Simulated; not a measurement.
Input file for the program: R-PBE/def2-TZVPPD on CH3F (SMILES CF) with ghost functions, monomers drawn apart or pushed together. Files ending in .json are basis or fitting sets from the Basis Set Exchange.

Input:
```yaml
crystal:
  periodic: [false, false, false]
  atoms:
    - {symbol: C, position_ang: [-0.52022679, -0.54840946, 3.81579707]}
    - {symbol: F, position_ang: [0.01917226, 0.63176978, 3.28366902]}
    - {symbol: H, position_ang: [0.19617096, -0.95775073, 4.52650602]}
    - {symbol: H, position_ang: [-1.45721188, -0.29928958, 4.31170658]}
    - {symbol: H, position_ang: [-0.69205174, -1.24640514, 2.99726868]}
basis:
  gaussian:
    orbitals: def2-TZVPPD.json
    ghost_atoms:
      - {symbol: Cl, position_ang: [0.16520819, 0.05211868, -0.13614396]}
      - {symbol: H, position_ang: [0.21537761, 0.50856112, 1.07035412]}
hamiltonian:
  xc: {name: PBE}
scf: {lower_state_search: off}
```

Output:

```
WARN dft: RAYON_NUM_THREADS=2 ignored (pool sized by the plan → 2); use --threads N
Functional definition: PBE
these checks for a lower state are left out or cut short: stability, starts, cluster_reference, orbital_swaps, neighbouring_geometries, increment
integrals: 0.09 GiB planned
923 factors; their error is unknown
mean field: 0.69 GiB planned
mean field evaluation 1: about -3796.2475 eV, gradient 4.2e1 eV
mean field evaluation 2: about -3793.2748 eV, gradient 5.3e1 eV
mean field evaluation 4: about -3800.0630 eV, gradient 3.3e0 eV
mean field evaluation 8: about -3800.0616 eV, gradient 4.4e-2 eV
mean field evaluation 16: about -3800.0616 eV, gradient 1.2e-6 eV
mean field -3800.06157272 eV, -139.6496870234 hartree, gradient 1.2e-6 eV, S^2 0.000000; 0 other end points of the search recorded, 0 dependent functions left out
reference -3800.06161230 eV, -139.6496884776 hartree; 9, 9 occupied and 187, 187 virtual orbitals, 923 factors
Total energy: -3800.06161230 eV, -139.6496884776 hartree
Checks for a lower state left out: stability, starts, cluster_reference, orbital_swaps, neighbouring_geometries, increment
```

Self-consistency was reached.

Cost: very roughly 0.9 core-seconds.
